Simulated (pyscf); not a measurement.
HO–AsH–O–GaH₂ + H₂ → HO–AsH–OH + GaH₃, a four-centre exchange (singlet surface; Ga–O, H–H broken, H–O, Ga–H formed). Optimised with ωB97X-D3(BJ)/def2-SVP in PySCF. Energies in eV from the separated reactants.

Small-basis levels: PySCF, no dispersion term, spherical d functions. AM1 to PM7: differences of heats of formation from MOPAC, which are fitted to 298 K values and so differ in kind from electronic energies by zero-point and thermal terms. Cost: rough CPU time at the saddle relative to B3LYP/6-31G*+LANL2DZ, from one job on a shared machine, so differences of about a factor of 2 may be noise.

| level | barrier | reaction energy | cost |
|---|---|---|---|
| HF/STO-3G | 2.40 | +1.61 | 0.1 |
| HF/6-31G*+LANL2DZ | 1.98 | +0.99 | 0.1 |
| MP2/6-31G*+LANL2DZ | 1.84 | +1.58 | 0.1 |
| SVWN5/6-31G*+LANL2DZ | 0.87 | +1.36 | 1.0 |
| BP86/6-31G*+LANL2DZ | 1.31 | +1.25 | 1 |
| PBE/6-31G*+LANL2DZ | 1.24 | +1.27 | 2 |
| B3LYP/LANL2DZ | 1.31 | +1.24 | 0.9 |
| B3LYP/6-311+G**+LANL2DZ | 1.16 | +0.84 | 2 |
| PBE/def2-SVP | 0.89 | +0.94 | 4 |
| B3LYP/def2-SVP | 1.12 | +0.89 | 3 |
| AM1 | 0.35 | +0.30 | – |
| PM6 | 2.18 | +1.47 | – |
| ωB97M-D3(BJ)/def2-TZVP | 1.20 | +0.79 | – |

Against the last row the barrier runs from -0.84 (AM1) to +1.21 eV (HF/STO-3G). At SVWN5/6-31G*+LANL2DZ, PBE/6-31G*+LANL2DZ, PBE/def2-SVP this geometry lies under the separated products. That alone does not rule out a barrier, since the products first form a bound adduct. All entries are single points on the ωB97X-D3(BJ)/def2-SVP saddle, which need not be a saddle of the level named. ωB97M-D3(BJ)/def2-TZVP has limits of its own. On the reactant side the descent ends in a weak adduct with H₂ that keeps the dative Ga–O contact inside HO–AsH–O–GaH₂, 0.06 eV under the separated species and 1.34 eV under the saddle at ωB97X-D3(BJ)/def2-TZVP. On the product side the descent ends in an adduct with a Ga–O contact, 0.71 eV under the separated species and 0.97 eV under the saddle at ωB97X-D3(BJ)/def2-TZVP. What is counted as broken (Ga–O) persists as a longer contact in the product adduct; parting that adduct is a step of its own. At the saddle there is also a short Ga–H contact that neither side keeps. HO–AsH–O–GaH₂ is closed into a four-membered ring by a dative contact from the hydroxyl O to Ga; As and Ga face each other across this ring. One saddle was located; it need not be the lowest between these sides. In the def2 sets elements up to Kr have no core potential.
